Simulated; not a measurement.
# C2H3FN2: vertical energies of changing the electron count from a Python script

What does it cost to change the electron count of C2H3FN2? The task is vertical energies of changing the electron count, for C2H3FN2.

Computed with an electronic-structure code, driven from Python. Level of theory: r2SCAN0/def2-SVPD.

## (1) The structure

Bond lengths: N1–C2 1.417 Å, C2–F3 1.346 Å, C2–C4 1.394 Å, C2–N5 1.513 Å, C4–N5 1.209 Å, N1–H6 1.097 Å, N1–H7 1.000 Å, C4–H8 1.100 Å. Angles: N1–C2–F3 116.3°, N1–C2–C4 124.7°, N1–C2–N5 113.8°, F3–C2–C4 117.5°, F3–C2–N5 116.1°, C4–C2–N5 49.0°, C2–N1–H6 103.9°, C2–N1–H7 110.0°, H6–N1–H7 102.7°, C2–C4–N5 70.6°, C2–C4–H8 136.8°, N5–C4–H8 151.9°, C2–N5–C4 60.4°.

The script holds or builds the structure itself.

## (2) Script

ip.py reads:

```python
"""Removing and adding an electron on C2H3FN2 at fixed geometry."""

import dft as az


def single_point(molecule, charge=0, unpaired=0):
    calc = molecule.calculation().basis(gaussian="def2-SVPD").functional("R2SCAN0")
    if charge:
        calc = calc.charge(charge)
    if unpaired:
        calc = calc.spin("collinear", total=unpaired)
    report = calc.run(threads=1, backend="cpu").report
    if report["published_state_doubts"]:
        print("  doubts:", report["published_state_doubts"])
    return report["free_energy_ev"]

GEOMETRY = """
N    -0.52990   -0.18590    1.09590
C     0.34840   -0.17700   -0.01540
F     1.61130   -0.58040    0.21870
C    -0.05480   -0.06520   -1.34530
N     0.19140    1.03470   -0.90700
H    -1.00290    0.80300    1.06690
H    -0.00530   -0.15390    1.94710
H    -0.46600   -0.73220   -2.11680
"""

c2h3fn2 = az.Crystal.molecule()
for line in GEOMETRY.strip().splitlines():
    symbol, *xyz = line.split()
    c2h3fn2 = c2h3fn2.atom(symbol, [float(v) for v in xyz])

# delta-SCF style differences, no relaxation
parent = single_point(c2h3fn2, 0, 0)
cation = single_point(c2h3fn2, 1, 1)
print(f"E(N)   = {parent:.5f} eV")
print(f"E(N-1) = {cation:.5f} eV  (1 unpaired)")
print(f"vertical ionisation energy {cation - parent:.3f} eV")
anion = single_point(c2h3fn2, -1, 1)
print(f"E(N+1) = {anion:.5f} eV  (1 unpaired)")
print(f"vertical electron affinity {parent - anion:.3f} eV" + ("" if anion < parent else " (unbound in this basis)"))
print(f"fundamental gap IP - EA = {cation + anion - 2 * parent:.3f} eV")
```

## (3) The calls as engine input

The engine receives this input (first run):

```yaml
crystal:
  periodic: [false, false, false]
  atoms:
    - { symbol: "N", position_ang: [-0.5299, -0.1859, 1.0959] }
    - { symbol: C, position_ang: [0.3484, -0.177, -0.0154] }
    - { symbol: F, position_ang: [1.6113, -0.5804, 0.2187] }
    - { symbol: C, position_ang: [-0.0548, -0.0652, -1.3453] }
    - { symbol: "N", position_ang: [0.1914, 1.0347, -0.907] }
    - { symbol: H, position_ang: [-1.0029, 0.803, 1.0669] }
    - { symbol: H, position_ang: [-0.0053, -0.1539, 1.9471] }
    - { symbol: H, position_ang: [-0.466, -0.7322, -2.1168] }
basis:
  gaussian:
    orbitals: def2-SVPD
hamiltonian:
  xc: r2scan0
```

## (4) Running it

Command:

```
$ python ip.py
```

What it wrote:

```text
E(N)   = -7806.28986 eV
E(N-1) = -7796.95734 eV  (1 unpaired)
vertical ionisation energy 9.333 eV
E(N+1) = -7804.88036 eV  (1 unpaired)
vertical electron affinity -1.410 eV (unbound in this basis)
fundamental gap IP - EA = 10.742 eV
```

Run time: 19 s. Hardware: 1 thread of Intel Xeon 6975P-C (Granite Rapids), shared host; peak memory 0.41 GiB.

## (5) Inputs of later runs

The engine's inputs for the other runs:

Run 2, against run 1:

```diff
@@ -16,0 +17,4 @@
+magnetization:
+  spin_polarized: true
+  initial_magnetization: 1.0
+total_charge: 1.0
```

Run 3, against run 1:

```diff
@@ -16,0 +17,4 @@
+magnetization:
+  spin_polarized: true
+  initial_magnetization: 1.0
+total_charge: -1.0
```

Lines on the test bed's own set-up are left out of the output.

## (6) The engine's runs

One row for each of the 3 runs:

```tsv
run	system	unpaired or total moment	energy (eV)	<S²>	SCF cycles	CPU time (s)
1	C2H3FN2	not set	-7806.2899	0.00	17	2.7
2	C2H3FN2, charge +1	1	-7796.9573	0.76	23	5.6
3	C2H3FN2, charge -1	1	-7804.8804	0.76	45	11
```

Totals carry meaning only in balanced differences at one level of theory.

## (7) Summary of results

| quantity | value |
| --- | --- |
| vertical ionisation energy | 9.333 eV |
| vertical electron affinity | -1.410 eV |
| runs compared | 3 |

In words: The ionisation energy is a difference of two total energies at the neutral geometry. The added electron isn't bound in this basis, so the negative affinity reflects the basis as much as the molecule. At this unrelaxed geometry removing an electron costs 9.33 eV and an added one is unbound in this basis (by 1.41 eV). The geometry is a force-field or estimated start, not a minimum of this method, and the basis set is short of its limit. All parts are taken at fixed geometry, without zero-point energy. At an unrelaxed start these energies can be a whole eV from those at the minimum, and a small affinity can change sign. A negative electron affinity means that the anion is unbound here; its size hangs on the basis and tends to about zero as the basis grows, and so does its part in any gap built on it.
